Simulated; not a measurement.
# OSi (charge -1): test of scalar relativity in Python

Wanted for OSi (charge -1): a test of scalar relativity.

All numbers are computed with an electronic-structure code, driven from Python. The levels of theory stand in the script.

**1. The system**

Bond lengths: Si1–O2 1.815 Å.

No structure file is read: the coordinates are typed or built in the script.

**2. The script**

x2c_osi.py reads:

```python
# -*- coding: utf-8 -*-
import dft as az
from ase import Atoms
import numpy as np

atoms = Atoms(["Si", "O"], positions=[
    [0.0, 0.0, 0.0],
    [0.0, 0.0, 1.815],
])
geometry = az.Crystal.molecule_from_ase(atoms)

model = (
    geometry.calculation()
    .functional("b3lyp", dispersion="d3bj")
    .charge(-1)
    .spin("collinear", total=1)
    .forces()
)
sets = {"none": "cc-pVTZ", "scalar": "cc-pVTZ-DK"}
found = {kind: model.basis(gaussian=basis).pseudopotentials(relativity=kind).run().report for kind, basis in sets.items()}
for kind, each in found.items():
    dipole = 4.803205 * np.linalg.norm(each["charge_distribution"]["dipole_moment_e_ang"])
    print(f"{kind:7s} E = {each['free_energy_ev']:.4f} eV  dipole {dipole:.3f} D  largest force component {np.abs(each['forces_ev_ang']).max():.4f} eV/A")
print(f"relativity lowers the total energy by {found['none']['free_energy_ev'] - found['scalar']['free_energy_ev']:.3f} eV")
```

**3. The run**

Started as:

```console
> python x2c_osi.py
```

Standard output:

```text
none    E = -9925.2062 eV  dipole 1.310 D  largest force component 5.2973 eV/A
scalar  E = -9943.2019 eV  dipole 1.318 D  largest force component 5.2814 eV/A
relativity lowers the total energy by 17.996 eV
```

It took 4.4 s on 1 thread of Arm Neoverse V1, shared host; peak memory 0.18 GiB.

**4. The runs side by side**

From the records of these 2 runs:

| run | basis | relativity | energy (eV) | <S²> | SCF cycles | CPU time (s) |
| --- | --- | --- | --- | --- | --- | --- |
| 1 | cc-pVTZ | none | -9925.2062 | 0.75 | 34 | 1.9 |
| 2 | cc-pVTZ-DK | scalar | -9943.2019 | 0.75 | 34 | 2 |

**5. Outcome**

```
                                 quantity      value
relativistic lowering of the total energy  17.996 eV
                            runs compared          2
```

Both runs converged. Notes:
- The geometry is a force-field or estimated start, not a minimum of this method. The basis set changes with the Hamiltonian (a set recontracted for scalar relativity), and most of the change in the total lies in the cores.
- The species is open-shell (spin multiplicity 2).
- An ion's dipole depends on the origin; the program takes it about the centre of nuclear charge.
- b3lyp holds the VWN-RPA fit, as in Gaussian; the form of ORCA and Turbomole is b3lyp5.
- The spin state was assumed, and another may lie lower.
- Anions want diffuse functions, which this basis lacks. The dipole of an ion depends on the origin.
